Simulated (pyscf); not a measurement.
This saddle point was located with ωB97X-D3(BJ)/def2-SVP in PySCF.

```
B
O 1 1.3256
H 2 0.9987 1 112.30
O 1 1.3408 2 128.59 3 -179.99
H 4 0.9654 1 112.48 2 -0.03
O 1 1.5000 2 118.71 3 0.00
H 6 1.0180 1 106.28 2 -45.47
H 6 1.0183 7 86.26 1 -105.87
Cl 3 2.0678 2 148.70 1 0.06
```
Charge 0, spin multiplicity 1.

Surface: singlet, charge 0. Lowest wavenumbers (cm⁻¹): 668i, 57, 196, 298, 439.

Task: Which two sides does it connect, and which bonds change?

Result: HO–B(OH)–OH + HCl ⇌ HO–B(OH)–OH + HCl, a four-centre exchange read from left to right: H–O, Cl–H broken and H–O, Cl–H formed. At ωB97M-D3(BJ)/def2-TZVP it lies +1.08 eV from the left side and +1.08 eV from the right (each side as separated species at their lowest minima found). On the reactant side the descent ends in a complex, 0.28 eV under the separated species and 1.40 eV under the saddle at ωB97X-D3(BJ)/def2-TZVP. On the product side the descent ends in a complex, 0.28 eV under the separated species and 1.40 eV under the saddle at ωB97X-D3(BJ)/def2-TZVP. This is the saddle that the search found; another between the same sides may lie lower.
